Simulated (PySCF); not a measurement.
## C3H4O2: core ionisation energies

C₃H₄O₂.
Atom-mapped SMILES: `[CH2:1]=[CH:2][O:3][CH:4]=[O:5]`

Level of theory: delta-SCF UKS SCAN, pcX-2 on the ionised atom, pcseg-1 elsewhere, spin-free X2C (PySCF). These are vertical core ionisation energies against the vacuum level, from separate self-consistent calculations with and without the core hole.

Problem. Give the core binding energies atom by atom.

Solution. 
```
atom(s)                 bonded to  level  binding energy (eV)  above the level's lowest (eV)  count
     C1   C (double bond) and 2 H   C 1s               290.66                           0.00      1
     C2  O, C (double bond) and H   C 1s               292.64                          +1.98      1
     C4  O (double bond), O and H   C 1s               294.86                          +4.20      1
     O5           C (double bond)   O 1s               538.24                           0.00      1
     O3                       2 C   O 1s               540.32                          +2.08      1
```

Lowest listed C 1s: C1, bonded to C (double bond) and 2 H. Highest, 4.20 eV above it: C4, bonded to O (double bond), O and H.

The listed O 1s values span 2.08 eV, from O5 (bonded to C (double bond)) to O3 (bonded to 2 C).

Problem. Which photon energy gives electrons from C 1s of C2 a kinetic energy of 100 eV, and what is their de Broglie wavelength?

Solution. hν = 292.64 + 100 = 392.64 eV, recoil neglected; λ = 12.264 Å/√(E/eV) = 1.23 Å.

The unrestricted hole states depart most from a pure doublet (⟨S²⟩ = 0.75; over 0.85 named) for C 1s of C4 (0.86), which makes this value less certain. Geometry: GFN2-xTB, one conformer, isolated molecule.

The values belong to the conformer `[CH2:1]=[CH:2][O:3][CH:4]=[O:5]`: C1–C2–O3–C4 180°, C2–O3–C4–O5 0°.

Cost: the PySCF run behind this (9 atoms in its input) needed 17 s of wall time on one thread (processor not recorded).
